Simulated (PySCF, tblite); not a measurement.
**C₃H₄NO+, a complex of two parts: NMR shifts, interaction energy, infrared bands, spin-spin couplings and core binding energies**

Aim: the NMR shifts, interaction energy, infrared bands, spin-spin couplings and core binding energies of `CC#[NH+]` with `[C-]#[O+]`.

Programs: tblite 0.8.0 and PySCF 2.14.0. All values are calculated, for the isolated system unless a continuum is named. Atoms count from 0, parts from 1.

## 1. Starting point

9 atoms, charge 1, multiplicity 1; geometry: rigid parts in contact. Parts: 1 = atoms 0–6, `CC#[NH+]`, charge 1; 2 = atoms 7–8, `[C-]#[O+]`, charge 0.

## 2. Search for minima with GFN2-xTB

Job settings and geometry (Å):

```
{"job": {"kind": "dock", "xc": "GFN2-xTB", "basis": "xTB"}, "charge": 1, "multiplicity": 1, "parts": [{"atoms": "0-6", "charge": 1, "multiplicity": 1}, {"atoms": "7-8", "charge": 0, "multiplicity": 1}]}
C     -0.897249     0.088815     0.061314
C      0.478956    -0.047183    -0.033664
N      1.619300    -0.158188    -0.110718
H     -1.311892    -0.704364     0.692932
H     -1.353042     0.022530    -0.932536
H     -1.149981     1.059477     0.501589
H      2.613908    -0.261085    -0.178917
C      1.961038    -1.095630    -2.581636
O      1.233943    -1.354398    -3.403358
```

Level: GFN2-xTB search for minima from random contacts, gas phase.

Command:

```
$ OMP_NUM_THREADS=1 python cluster_run.py task.json out
```

This one command runs all jobs of the session in turn.

Output:

```text
step      E/eV     max force
  0    -404.67781    0.298
  1    -404.67636    0.763
  2    -404.67893    0.126
  3    -404.67940    0.136
  4    -404.68126    0.419
  5    -404.68305    0.336
  6    -404.68627    0.220
  7    -404.68910    0.294
  8    -404.69502    0.343
  9    -404.70044    0.249
 10    -404.70208    0.331
 11    -404.70310    0.390
 12    -404.70482    0.162
 13    -404.70669    0.140
 14    -404.71030    0.149
 15    -404.71272    0.218
 16    -404.71538    0.488
 17    -404.71907    0.416
 18    -404.72316    0.272
 19    -404.72689    0.310
 20    -404.73347    0.232
 21    -404.72537    1.844
 22    -404.73981    0.207
 23    -404.74157    0.113
 24    -404.74434    0.475
 25    -404.74617    0.351
 26    -404.75486    0.242
 27    -404.75845    0.152
 28    -404.75974    0.082
 29    -404.75956    0.409
 30    -404.76021    0.077
 31    -404.76036    0.043
 32    -404.76068    0.058
 33    -404.76093    0.073
 34    -404.76172    0.127
 35    -404.76312    0.179
 36    -404.76580    0.240
 37    -404.76919    0.262
 38    -404.77241    0.306
 39    -404.77973    0.658
 40    -404.79556    0.638
 41    -404.81099    0.560
 42    -404.82748    0.881
 43    -404.84951    1.210
 44    -404.88832    0.951
 45    -404.86536    4.219
 46    -404.87896    3.756
 47    -404.91865    0.979
 48    -404.92686    1.082
 49    -404.94030    0.901
 50    -404.94454    0.879
 51    -404.95409    0.852
 52    -404.96551    0.900
 53    -404.97225    0.973
 54    -404.98326    1.077
 55    -405.00052    1.124
 56    -405.02685    1.050
 57    -405.05589    0.712
 58    -405.08006    0.825
 59    -405.09730    0.904
 60    -405.11570    0.995
 61    -405.12646    0.925
 62    -405.14826    0.496
 63    -405.15824    0.441
 64    -405.16592    0.505
 65    -405.17222    0.510
 66    -405.18022    0.484
 67    -405.18595    0.274
 68    -405.18807    0.175
 69    -405.18900    0.105
 70    -405.18973    0.218
 71    -405.19036    0.170
 72    -405.19080    0.125
 73    -405.19121    0.111
 74    -405.19182    0.100
 75    -405.19264    0.092
 76    -405.19375    0.112
 77    -405.19482    0.086
 78    -405.19545    0.080
 79    -405.19569    0.118
 80    -405.19586    0.098
 81    -405.19608    0.067
 82    -405.19642    0.119
 83    -405.19662    0.087
 84    -405.19677    0.085
 85    -405.19692    0.053
 86    -405.19715    0.042
 87    -405.19747    0.039
 88    -405.19773    0.043
 89    -405.19786    0.057
 90    -405.19790    0.024
 91    -405.19793    0.017
 92    -405.19797    0.015
 93    -405.19801    0.018
 94    -405.19807    0.018
 95    -405.19812    0.010

distinct minima (kcal/mol above the one taken): 0.00 7.53 13.74
by PBE0-D3(BJ)/def2-SVP single points: 0.00 9.09 10.20
binding energy -14.592 kcal/mol
```

Relaxation path:

```csv
step,energy from step 0 (eV),largest force (eV/Å)
0,0.0000,0.2976
4,-0.0034,0.4189
8,-0.0172,0.3428
12,-0.0270,0.1621
16,-0.0376,0.4876
20,-0.0557,0.2313
24,-0.0665,0.4755
28,-0.0819,0.0816
32,-0.0829,0.0579
36,-0.0880,0.2399
40,-0.1178,0.6384
44,-0.2105,0.9511
48,-0.2490,1.0827
52,-0.2877,0.9001
56,-0.3490,1.0503
60,-0.4379,0.9956
64,-0.4881,0.5048
68,-0.5103,0.1750
72,-0.5130,0.1244
76,-0.5159,0.1115
80,-0.5180,0.0984
84,-0.5190,0.0842
88,-0.5199,0.0425
92,-0.5202,0.0146
95,-0.5203,0.0100
```

Close pairs (by a distance rule), those that changed most:

```csv
bond,before (Å),after (Å),change (Å)
N2–H6,1.002,1.078,+0.076
C7–O8,1.127,1.115,-0.012
C0–C1,1.386,1.397,+0.011
C0–H3,1.095,1.093,-0.002
C0–H5,1.095,1.093,-0.002
C0–H4,1.095,1.093,-0.002
C1–N2,1.148,1.148,-0.001
```

Contacts between the parts in the structure taken on (a selection, picked against the atoms' radii; other short pairs can be missing):

```
  atoms  distance (Å)  kind (by distance and angle)  angle (°)
H6···C7          1.64  inside the van der Waals sum          –
```

Minima and a leading contact of each: 0.00 kcal/mol, H6···C7 1.64 Å (inside the van der Waals sum); 7.53 kcal/mol, H3···C7 2.02 Å (inside the van der Waals sum); 13.74 kcal/mol, C0···O8 3.17 Å (inside the van der Waals sum).

## 3. Geometry optimisation at PBE0-D3(BJ)/def2-SVPD

Job settings and geometry (Å):

```
{"job": {"xc": "PBE0", "basis": "def2-SVPD", "d3": "d3bj", "grid": 2, "kind": "geom", "shake": 0.01}, "charge": 1, "multiplicity": 1, "parts": [{"atoms": "0-6", "charge": 1, "multiplicity": 1}, {"atoms": "7-8", "charge": 0, "multiplicity": 1}]}
C     -0.911095     0.314923     0.756461
C     -0.038890    -0.084732    -0.233172
N      0.683794    -0.427412    -1.048957
H     -1.016420    -0.438520     1.504347
H     -1.908604     0.544309     0.292290
H     -0.564018     1.253625     1.232134
H      1.401233    -0.757947    -1.801858
C      2.451662    -1.262291    -2.966434
O      3.141568    -1.615129    -3.728354
```

Output:

```text
step   0  E = -245.92857508  max force = 0.067692
step   1  E = -245.93564317  max force = 0.006215
step   2  E = -245.93584485  max force = 0.001513
step   3  E = -245.93585953  max force = 0.000594
step   4  E = -245.93586201  max force = 0.000512
step   5  E = -245.93586344  max force = 0.000185
optimisation converged
```

Wall time 28 s (1 thread of Arm Neoverse V2, shared host); peak memory 0.55 GiB.

Step by step:

```csv
step,energy from step 0 (eV),largest force component (eV/Å)
0,0.0000,3.4809
1,-0.1923,0.3196
2,-0.1978,0.0778
3,-0.1982,0.0305
4,-0.1983,0.0263
5,-0.1983,0.0095
```

Distances of close pairs at the start and the end, largest changes first:

```
 bond  before (Å)  after (Å)  change (Å)
C0–C1       1.378      1.434      +0.055
C0–H3       1.067      1.101      +0.034
C7–O8       1.087      1.120      +0.033
N2–H6       1.091      1.062      -0.030
C0–H4       1.124      1.101      -0.023
C0–H5       1.108      1.101      -0.007
C1–N2       1.142      1.146      +0.003
```

The end geometry stands in the next job.

```csv
at the end point,value
point group (found at 0.08 Å tolerance),C3v
"rotational constants (GHz, main isotopes)","154.4, 1.132, 1.132"
```

Contacts at the end point (a selection, picked against the atoms' radii; other short pairs can be missing):

| atoms | distance (Å) | kind (by distance and angle) | angle (°) |
| --- | --- | --- | --- |
| H6···C7 | 1.80 | inside the van der Waals sum | – |

Against the parts relaxed at this level the binding energy is -12.24 kcal/mol, without counterpoise.

## 4. NMR shieldings: PBE0/pcSseg-2

Job settings and geometry (Å):

```
{"job": {"kind": "nmr", "xc": "PBE0", "basis": "pcSseg-2"}, "charge": 1, "multiplicity": 1, "parts": [{"atoms": "0-6", "charge": 1, "multiplicity": 1}, {"atoms": "7-8", "charge": 0, "multiplicity": 1}]}
C     -0.893856     0.383066     0.717428
C      0.017384    -0.047677    -0.302034
N      0.747451    -0.391935    -1.115470
H     -0.986017    -0.408352     1.477427
H     -1.877460     0.580069     0.263976
H     -0.507448     1.303151     1.182592
H      1.420287    -0.716234    -1.869788
C      2.558847    -1.274452    -3.145470
O      3.268041    -1.626011    -3.937518
```

Method: GIAO PBE0/pcSseg-2 NMR shielding, non-relativistic, gas phase.

Output:

```text
coarse grid: 7888 points
cycle   1  E = -246.1117127220  dE =  8.467e-01  |g| = 6.464e-01  |ddm| = 2.075e+00
cycle   2  E = -245.7530038091  dE =  3.587e-01  |g| = 1.543e+00  |ddm| = 8.174e-01
cycle   3  E = -246.1966359298  dE = -4.436e-01  |g| = 8.861e-02  |ddm| = 5.395e-01
cycle   4  E = -246.1972443375  dE = -6.084e-04  |g| = 7.224e-02  |ddm| = 8.930e-02
cycle   5  E = -246.1981623524  dE = -9.180e-04  |g| = 2.732e-02  |ddm| = 4.116e-02
cycle   6  E = -246.1983236020  dE = -1.612e-04  |g| = 4.131e-03  |ddm| = 1.399e-02
cycle   7  E = -246.1983271195  dE = -3.518e-06  |g| = 3.630e-04  |ddm| = 2.022e-03
final grid: 77312 points
cycle   8  E = -246.1994587635  dE = -4.558e-05  |g| = 1.058e-02  |ddm| = 3.580e-02
cycle   9  E = -246.1993925856  dE =  6.618e-05  |g| = 2.207e-02  |ddm| = 1.176e-02
cycle  10  E = -246.1994789103  dE = -8.632e-05  |g| = 1.947e-03  |ddm| = 7.732e-03
cycle  11  E = -246.1994797361  dE = -8.258e-07  |g| = 2.960e-04  |ddm| = 1.257e-03
cycle  12  E = -246.1994797355  dE =  5.388e-10  |g| = 3.069e-04  |ddm| = 2.476e-04
cycle  13  E = -246.1994797549  dE = -1.940e-08  |g| = 2.647e-05  |ddm| = 1.416e-04
cycle  14  E = -246.1994797551  dE = -1.387e-10  |g| = 8.905e-06  |ddm| = 2.309e-05
converged SCF energy = -246.1994797551

GIAO shielding tensors (ppm)
atom      isotropic    diamagn.    paramagn.     s11        s22        s33       span
  0 C      185.374     243.244     -57.870    174.970    174.974    206.178     31.209
  1 C       65.167     266.047    -200.880    -45.190    -45.185    285.876    331.066
  2 N       87.482     335.080    -247.599    -27.501    -27.481    317.427    344.929
  3 H       28.266      26.374       1.892     23.525     25.672     35.601     12.076
  4 H       28.275      25.733       2.542     23.534     25.673     35.617     12.083
  5 H       28.268      26.336       1.933     23.526     25.669     35.611     12.084
  6 H       20.245      21.003      -0.758      9.175      9.175     42.386     33.211
  7 C        0.079     264.102    -264.022   -137.554   -137.553    275.345    412.899
  8 O      -83.234     391.846    -475.080   -329.896   -329.895    410.088    739.984

== part 1 alone, relaxed ==
coarse grid: 5720 points
cycle   1  E = -132.9327619860  dE =  6.183e-01  |g| = 2.713e-01  |ddm| = 1.729e+00
cycle   2  E = -132.9260707959  dE =  6.691e-03  |g| = 3.440e-01  |ddm| = 3.121e-01
cycle   3  E = -132.9476982741  dE = -2.163e-02  |g| = 1.192e-01  |ddm| = 1.992e-01
cycle   4  E = -132.9505118740  dE = -2.814e-03  |g| = 3.235e-02  |ddm| = 6.080e-02
cycle   5  E = -132.9507492658  dE = -2.374e-04  |g| = 3.901e-03  |ddm| = 1.800e-02
cycle   6  E = -132.9507521567  dE = -2.891e-06  |g| = 6.194e-04  |ddm| = 1.878e-03
final grid: 54896 points
cycle   7  E = -132.9531061822  dE = -4.311e-05  |g| = 4.744e-03  |ddm| = 2.848e-02
cycle   8  E = -132.9531071030  dE = -9.207e-07  |g| = 4.369e-03  |ddm| = 5.904e-03
cycle   9  E = -132.9531115612  dE = -4.458e-06  |g| = 9.434e-04  |ddm| = 2.867e-03
cycle  10  E = -132.9531117282  dE = -1.670e-07  |g| = 3.012e-04  |ddm| = 4.958e-04
cycle  11  E = -132.9531117462  dE = -1.803e-08  |g| = 5.747e-05  |ddm| = 1.561e-04
cycle  12  E = -132.9531117470  dE = -7.896e-10  |g| = 7.688e-06  |ddm| = 3.883e-05
converged SCF energy = -132.9531117470

GIAO shielding tensors (ppm)
atom      isotropic    diamagn.    paramagn.     s11        s22        s33       span
  0 C      185.090     245.237     -60.147    174.096    174.100    207.073     32.978
  1 C       62.138     265.314    -203.175    -48.770    -48.768    283.953    332.723
  2 N      109.366     331.518    -222.152      6.347      6.360    315.393    309.046
  3 H       27.979      26.617       1.362     23.312     25.245     35.380     12.068
  4 H       27.979      26.428       1.551     23.312     25.245     35.380     12.068
  5 H       27.980      26.492       1.488     23.315     25.243     35.383     12.068
  6 H       25.174      25.938      -0.764     18.643     18.643     38.235     19.592

== part 2 alone, relaxed ==
coarse grid: 2176 points
cycle   1  E = -113.1765237735  dE =  1.951e-01  |g| = 5.470e-01  |ddm| = 1.041e+00
cycle   2  E = -112.9242912332  dE =  2.522e-01  |g| = 1.295e+00  |ddm| = 5.954e-01
cycle   3  E = -113.2303239553  dE = -3.060e-01  |g| = 2.548e-02  |ddm| = 4.290e-01
cycle   4  E = -113.2304724923  dE = -1.485e-04  |g| = 8.687e-03  |ddm| = 2.643e-02
cycle   5  E = -113.2304896781  dE = -1.719e-05  |g| = 1.518e-03  |ddm| = 6.888e-03
cycle   6  E = -113.2304900494  dE = -3.712e-07  |g| = 1.890e-04  |ddm| = 6.666e-04
final grid: 22416 points
cycle   7  E = -113.2293829651  dE = -9.411e-07  |g| = 9.609e-03  |ddm| = 1.558e-02
cycle   8  E = -113.2293204513  dE =  6.251e-05  |g| = 2.107e-02  |ddm| = 1.011e-02
cycle   9  E = -113.2293992570  dE = -7.881e-05  |g| = 1.037e-04  |ddm| = 7.017e-03
cycle  10  E = -113.2293992588  dE = -1.785e-09  |g| = 2.550e-05  |ddm| = 7.762e-05
cycle  11  E = -113.2293992589  dE = -1.340e-10  |g| = 9.232e-06  |ddm| = 2.580e-05
converged SCF energy = -113.2293992589

GIAO shielding tensors (ppm)
atom      isotropic    diamagn.    paramagn.     s11        s22        s33       span
  0 C      -19.139     260.629    -279.768   -165.153   -165.152    272.889    438.042
  1 O      -85.854     394.508    -480.362   -333.968   -333.968    410.373    744.341
```

Run time: 23 s. Hardware: 1 thread of Arm Neoverse V2, shared host; peak memory 0.82 GiB.

No reference compound was run at this level, so shieldings alone are listed. Atoms listed in one row are averaged.

| atoms | environment | σ (ppm) |
| --- | --- | --- |
| C7 | carbon bonded to O | 0.1 |
| C1 | carbon bonded to C, N | 65.2 |
| C0 | carbon bonded to C, 3 H | 185.4 |
| H6 | hydrogen on a nitrogen bonded to C | 20.25 |
| H3, H4, H5 | hydrogen on a carbon bonded to C | 28.27 |
| N2 | nitrogen bonded to C, H | 87.5 |
| O8 | oxygen bonded to C | -83.2 |

The run also stored atomic charges by several schemes (e):

| atoms | Mulliken | IAO | Hirshfeld | ESP fit |
| --- | --- | --- | --- | --- |
| C0 | -0.01 | -0.48 | -0.04 | -0.58 |
| C1 | 0.40 | 0.41 | 0.29 | 0.48 |
| N2 | -0.18 | -0.14 | 0.00 | -0.13 |
| C7 | 0.14 | 0.22 | 0.22 | 0.31 |
| O8 | -0.03 | -0.09 | 0.00 | -0.05 |

Mayer bond orders: C0–C1 1.02, C1–N2 2.80, C7–O8 2.56.

What binding changes (parts relaxed alone, same level, their own basis):

```csv
atom,σ alone (ppm),σ in the cluster,shift on binding (ppm)
N2,109.37,87.48,+21.88
C7,-19.14,0.08,-19.22
C1,62.14,65.17,-3.03
O8,-85.85,-83.23,-2.62
C0,185.09,185.37,-0.28
H6,25.17,20.25,+4.93
H4,27.98,28.27,-0.30
H5,27.98,28.27,-0.29
H3,27.98,28.27,-0.29
```

## 5. Counterpoise and decomposition: wB97M-D3(BJ)/def2-TZVPD

Job settings and geometry (Å):

```
{"job": {"kind": "inter", "xc": "wB97M-D3(BJ)", "basis": "def2-TZVPD", "pairs": false}, "charge": 1, "multiplicity": 1, "parts": [{"atoms": "0-6", "charge": 1, "multiplicity": 1}, {"atoms": "7-8", "charge": 0, "multiplicity": 1}]}
C     -0.893856     0.383066     0.717428
C      0.017384    -0.047677    -0.302034
N      0.747451    -0.391935    -1.115470
H     -0.986017    -0.408352     1.477427
H     -1.877460     0.580069     0.263976
H     -0.507448     1.303151     1.182592
H      1.420287    -0.716234    -1.869788
C      2.558847    -1.274452    -3.145470
O      3.268041    -1.626011    -3.937518
```

With the program's defaults for keys left out, this is: wB97M-D3(BJ)/def2-TZVPD interaction energy, counterpoise and uncorrected, gas phase.

Output:

```text
part 1, own basis, geometry of the cluster
coarse grid: 25368 points
cycle   1  E = -133.1080170804  dE =  6.923e-01  |g| = 3.385e-01  |ddm| = 2.032e+00
cycle   2  E = -133.1238674650  dE = -1.585e-02  |g| = 3.106e-01  |ddm| = 7.512e-01
cycle   3  E = -133.1419826743  dE = -1.812e-02  |g| = 9.011e-02  |ddm| = 2.200e-01
cycle   4  E = -133.1434739830  dE = -1.491e-03  |g| = 2.263e-02  |ddm| = 8.242e-02
cycle   5  E = -133.1435797780  dE = -1.058e-04  |g| = 2.385e-03  |ddm| = 2.478e-02
cycle   6  E = -133.1435811948  dE = -1.417e-06  |g| = 7.288e-04  |ddm| = 5.182e-03
final grid: 54896 points
cycle   7  E = -133.1435651267  dE = -7.395e-08  |g| = 5.884e-04  |ddm| = 3.506e-03
cycle   8  E = -133.1435650987  dE =  2.798e-08  |g| = 7.354e-04  |ddm| = 9.314e-04
cycle   9  E = -133.1435652026  dE = -1.039e-07  |g| = 8.032e-05  |ddm| = 3.584e-04
cycle  10  E = -133.1435652040  dE = -1.447e-09  |g| = 2.065e-05  |ddm| = 6.609e-05
cycle  11  E = -133.1435652042  dE = -1.371e-10  |g| = 1.572e-06  |ddm| = 4.787e-05
converged SCF energy = -133.1435652042

part 2, own basis, geometry of the cluster
coarse grid: 10360 points
cycle   1  E = -113.3347612901  dE =  1.532e-01  |g| = 5.726e-01  |ddm| = 1.143e+00
cycle   2  E = -113.2596492574  dE =  7.511e-02  |g| = 9.093e-01  |ddm| = 6.447e-01
cycle   3  E = -113.3980186888  dE = -1.384e-01  |g| = 2.363e-02  |ddm| = 3.532e-01
cycle   4  E = -113.3981285984  dE = -1.099e-04  |g| = 6.695e-03  |ddm| = 2.307e-02
cycle   5  E = -113.3981400810  dE = -1.148e-05  |g| = 1.371e-03  |ddm| = 6.815e-03
cycle   6  E = -113.3981407866  dE = -7.056e-07  |g| = 2.622e-04  |ddm| = 2.428e-03
final grid: 22416 points
cycle   7  E = -113.3981179425  dE = -3.517e-08  |g| = 1.040e-04  |ddm| = 5.848e-04
cycle   8  E = -113.3981179451  dE = -2.631e-09  |g| = 7.129e-05  |ddm| = 1.793e-04
cycle   9  E = -113.3981179460  dE = -8.875e-10  |g| = 4.171e-05  |ddm| = 4.749e-05
cycle  10  E = -113.3981179463  dE = -2.980e-10  |g| = 6.344e-06  |ddm| = 2.645e-05
converged SCF energy = -113.3981179463

part 1, own basis, relaxed alone
coarse grid: 25368 points
cycle   1  E = -133.1086160236  dE =  7.287e-01  |g| = 3.464e-01  |ddm| = 2.042e+00
cycle   2  E = -133.1230330371  dE = -1.442e-02  |g| = 3.331e-01  |ddm| = 7.461e-01
cycle   3  E = -133.1440369738  dE = -2.100e-02  |g| = 8.798e-02  |ddm| = 2.241e-01
cycle   4  E = -133.1454587488  dE = -1.422e-03  |g| = 2.184e-02  |ddm| = 8.442e-02
cycle   5  E = -133.1455576435  dE = -9.889e-05  |g| = 2.318e-03  |ddm| = 2.531e-02
cycle   6  E = -133.1455589853  dE = -1.342e-06  |g| = 7.278e-04  |ddm| = 5.035e-03
final grid: 54896 points
cycle   7  E = -133.1455532723  dE = -7.628e-08  |g| = 5.843e-04  |ddm| = 4.734e-03
cycle   8  E = -133.1455532473  dE =  2.497e-08  |g| = 7.218e-04  |ddm| = 9.154e-04
cycle   9  E = -133.1455533474  dE = -1.001e-07  |g| = 8.090e-05  |ddm| = 3.584e-04
cycle  10  E = -133.1455533489  dE = -1.463e-09  |g| = 2.055e-05  |ddm| = 6.793e-05
cycle  11  E = -133.1455533490  dE = -1.363e-10  |g| = 1.572e-06  |ddm| = 4.706e-05
converged SCF energy = -133.1455533490

part 2, own basis, relaxed alone
coarse grid: 10360 points
cycle   1  E = -113.3321778793  dE =  1.347e-01  |g| = 5.813e-01  |ddm| = 1.137e+00
cycle   2  E = -113.2495466403  dE =  8.263e-02  |g| = 9.394e-01  |ddm| = 6.580e-01
cycle   3  E = -113.3980031849  dE = -1.485e-01  |g| = 2.487e-02  |ddm| = 3.636e-01
cycle   4  E = -113.3981208111  dE = -1.176e-04  |g| = 7.117e-03  |ddm| = 2.356e-02
cycle   5  E = -113.3981334724  dE = -1.266e-05  |g| = 1.438e-03  |ddm| = 7.035e-03
cycle   6  E = -113.3981342372  dE = -7.649e-07  |g| = 2.689e-04  |ddm| = 2.490e-03
final grid: 22416 points
cycle   7  E = -113.3981221147  dE = -3.663e-08  |g| = 1.095e-04  |ddm| = 5.767e-04
cycle   8  E = -113.3981221174  dE = -2.681e-09  |g| = 8.197e-05  |ddm| = 1.857e-04
cycle   9  E = -113.3981221186  dE = -1.181e-09  |g| = 4.362e-05  |ddm| = 5.120e-05
cycle  10  E = -113.3981221189  dE = -3.286e-10  |g| = 6.911e-06  |ddm| = 2.840e-05
converged SCF energy = -113.3981221189

cluster
final grid: 77312 points
cycle   1  E = -246.5534376331  dE = -2.056e-02  |g| = 1.259e-01  |ddm| = 1.312e+00
cycle   2  E = -246.5520520816  dE =  1.386e-03  |g| = 1.810e-01  |ddm| = 4.231e-01
cycle   3  E = -246.5574279857  dE = -5.376e-03  |g| = 1.025e-02  |ddm| = 8.185e-02
cycle   4  E = -246.5575028718  dE = -7.489e-05  |g| = 5.149e-03  |ddm| = 9.238e-02
cycle   5  E = -246.5575075449  dE = -4.673e-06  |g| = 2.239e-03  |ddm| = 1.034e-02
cycle   6  E = -246.5575086127  dE = -1.068e-06  |g| = 2.499e-04  |ddm| = 3.890e-03
cycle   7  E = -246.5575086306  dE = -1.787e-08  |g| = 5.875e-05  |ddm| = 1.196e-03
cycle   8  E = -246.5575086315  dE = -9.119e-10  |g| = 1.183e-05  |ddm| = 2.315e-04
converged SCF energy = -246.5575086315

part 1 in the basis of the cluster
final grid: 77312 points
cycle   1  E = -133.1436257016  dE = -6.232e-05  |g| = 1.094e-03  |ddm| = 6.057e-01
cycle   2  E = -133.1436261156  dE = -4.140e-07  |g| = 1.201e-04  |ddm| = 4.296e-02
cycle   3  E = -133.1436261221  dE = -6.484e-09  |g| = 2.959e-05  |ddm| = 3.927e-03
cycle   4  E = -133.1436261221  dE = -6.457e-11  |g| = 2.369e-05  |ddm| = 7.498e-05
converged SCF energy = -133.1436261221

part 2 in the basis of the cluster
final grid: 77312 points
cycle   1  E = -113.3981973262  dE = -7.890e-05  |g| = 1.215e-03  |ddm| = 7.148e-01
cycle   2  E = -113.3981978375  dE = -5.112e-07  |g| = 1.501e-04  |ddm| = 7.664e-02
cycle   3  E = -113.3981978525  dE = -1.500e-08  |g| = 2.564e-05  |ddm| = 1.033e-02
cycle   4  E = -113.3981978527  dE = -2.459e-10  |g| = 2.948e-05  |ddm| = 5.403e-04
converged SCF energy = -113.3981978527

Interaction energy (kcal/mol)
  counterpoise      -10.753
  uncorrected       -10.842
  dispersion part    -0.911
  deformation         1.261
  binding            -9.492

Decomposition of the uncorrected value (kcal/mol)
  electrostatic     -10.528
  Pauli              16.056
  orbital           -15.459
  dispersion         -0.911

Charge of each part in the cluster: 0.940 0.060
```

Run time: 42 s. Hardware: 1 thread of Arm Neoverse V2, shared host; peak memory 0.67 GiB.

Contacts at this geometry (a selection, picked against the atoms' radii; other short pairs can be missing):

| atoms | distance (Å) | kind (by distance and angle) | angle (°) |
| --- | --- | --- | --- |
| H6···C7 | 1.80 | inside the van der Waals sum | – |

The decomposition goes in steps from the parts' own densities: electrostatics between them unchanged, then the rise on making their orbitals orthogonal (called Pauli here; it holds the exchange-correlation between the parts too, so it can be small or negative at long range), then orbital relaxation, then the dispersion term. Charges of the parts share the cluster's density out in proportion to the parts' own densities.

The SCF energies in the log hold no dispersion term; the tabulated energies do.

The parts:

```csv
part,SMILES,deformation (kcal/mol),HOMO alone (eV),charge in the cluster (e)
1,CC#[NH+],1.26,-19.62,0.940
2,[C-]#[O+],0.00,-13.37,0.060
```

0.19 electrons are displaced on forming the cluster; the change lies nearest to O8 27 %; C7 26 %; H6 19 %; N2 13 %.

(Part 1 of 3 ends here.)
